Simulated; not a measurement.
A made-up structure of C$_{3}$H$_{4}$N (charge -1), closed shell:

```json
{"atom": "C1", "x (Å)": "-0.0636", "y (Å)": "1.3030", "z (Å)": "-0.3022"}
{"atom": "C2", "x (Å)": "-0.1300", "y (Å)": "0.1196", "z (Å)": "0.5793"}
{"atom": "C3", "x (Å)": "0.1450", "y (Å)": "-1.1045", "z (Å)": "0.5044"}
{"atom": "N4", "x (Å)": "0.4850", "y (Å)": "-2.3429", "z (Å)": "0.5741"}
{"atom": "H5", "x (Å)": "0.3656", "y (Å)": "1.1071", "z (Å)": "-1.3043"}
{"atom": "H6", "x (Å)": "0.5381", "y (Å)": "2.1133", "z (Å)": "0.1371"}
{"atom": "H7", "x (Å)": "-1.0553", "y (Å)": "1.7492", "z (Å)": "-0.4734"}
{"atom": "H8", "x (Å)": "0.5536", "y (Å)": "0.4558", "z (Å)": "-0.1448"}
```

It is relaxed with PBE-D4/def2-SVPD and then PBE0-D4/def2-TZVPD. Atoms count as bonded within 1.22 times the sum of their covalent radii (H–H: 0.88 Å). The end point is not checked to be a true minimum.

Does its bonding change? (Judge from chemistry; the calculation decides.)

By the calculation: Yes. Formed: none; broken: C1–H8.

Where it ends: The first stage lowers the energy by 5.73 eV in 14 steps. It ends as C₃H₄N ([CH3][CH][C][N]), total charge -1:
C1  (-0.125, 1.280, -0.409)
C2  (0.537, 0.238, 0.446)
C3  (0.106, -1.070, 0.391)
N4  (-0.295, -2.178, 0.368)
H5  (0.163, 1.285, -1.483)
H6  (0.082, 2.294, -0.038)
H7  (-1.216, 1.167, -0.395)
H8  (1.587, 0.385, 0.690)
(Å)

Labels in which every atom is bracketed show which atoms are joined, not bond orders.

For scale, one of the runs: PBE0-D4/def2-TZVPD relaxation, 184 basis functions, launched by `dft run in.yaml --threads 2 --pin off --events-out ev --progress --plain --max-ram 4352MiB`. The run took about 37 s on 2 CPU threads of an Arm Neoverse V1 (shared host).
